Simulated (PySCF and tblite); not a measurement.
Values are calculated unless marked as measured or tabulated.
**Barrier and rate of a pyramidal inversion**

System: C4H8N2, numbered as in [CH3:1][N:2]=[C:3]1[CH2:4][NH:5][CH2:6]1.

Motion: pyramidal inversion at N5. Geometries: B3LYP-D3(BJ)/def2-SVP; energies: CAM-B3LYP/pcSseg-1 + D3(BJ); zero-point and thermal terms from GFN2-xTB harmonic modes (soft modes blended into free rotors). Rates follow Eyring's equation with the number of equivalent paths and no tunnelling. Run with tblite and PySCF.

```tsv
point	symmetry	E(GFN2) kcal/mol	E(DFT) kcal/mol	ZPE change kcal/mol	lowest mode cm⁻¹	dipole D
start	C1	0.0	0.0	0.00	116	2.06
saddle	Cs	5.7	4.8	-1.01	660i	1.82
end	C1	0.0	0.0	0.00	115	2.06
```

- Electronic barrier: 4.8 kcal/mol
- Barrier with zero-point energy: 3.8 kcal/mol
- ΔH‡ (298 K): 3.7 kcal/mol
- ΔS‡ (298 K, symmetry apart): -0.9 cal/(mol K)
- Paths: 1 equivalent path
- End point: the same structure with atoms interchanged, or its mirror image
- Mean lifetime of the start against this motion at 298 K: 130 ps
- Cost: 100 s on 1 thread of AMD EPYC 7B13 (shared host) (rough), peak memory 0.74 GiB, launched as `OMP_NUM_THREADS=1 python ens_run.py task.json out`

```csv
T/K,ΔG‡ kcal/mol,k s⁻¹
200,3.9,2.4×10⁸
250,3.9,2×10⁹
298,4.0,7.9×10⁹
350,4.0,2.4×10¹⁰
400,4.0,5.2×10¹⁰
500,4.2,1.6×10¹¹
```

ΔG and ΔG‡ leave out symmetry numbers and mirror images; rates count paths: 1 out.
